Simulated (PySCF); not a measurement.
## One molecule, many inputs

Molecule: SMILES Cc1cpco1, C4H5OP; geometry GFN2-xTB.

Geometry (Å), atoms numbered from 1 in this order:
```xyz
11

C    -1.656   -0.113    0.046
C    -0.174    0.038    0.010
C     0.572    1.167    0.136
P     2.298    0.814    0.021
C     1.858   -0.821   -0.188
O     0.544   -1.080   -0.172
H    -2.124    0.855    0.197
H    -2.013   -0.543   -0.888
H    -1.946   -0.782    0.856
H     0.156    2.146    0.287
H     2.491   -1.679   -0.331
```

All runs: PySCF 2.14, non-relativistic, gas phase unless a solvent (IEF-PCM) is named; grid level 2, GIAOs and SCF threshold 1e-9 unless changed. The yardstick, PBE0/pcSseg-1, gives these isotropic shieldings σ (ppm, equivalent atoms averaged): C5 -1.2, C3 59.9, C1 168.3, P4 183.6, O6 -25.0, H11 22.85, H7/H8/H9 29.12.

Q: What do these inputs give? (1) BHandHLYP/IGLO-II; common gauge at [2, 0, 0]; max_cycle 2; (2) PBE0/pcSseg-0

A: 
```tsv
run	outcome	functions	wall time	C5	C3	C1	P4	O6	H11	H7/H8/H9
1	not converged	175	8 s	–	–	–	–	–	–	–
2	converged	68	22 s	-3.8	61.3	174.7	189.9	-34.9	24.42	30.48
```

Times are on shared hosts with different chips, so compare them loosely.

Q: Comment on the technical settings and failures.

A: 
- Run 1: The SCF stopped after 2 cycles without meeting its threshold and the cycle limit at 2, so no response property followed.

Run 1 was set up unsoundly or failed; its numbers aren't to be quoted as properties of the molecule.
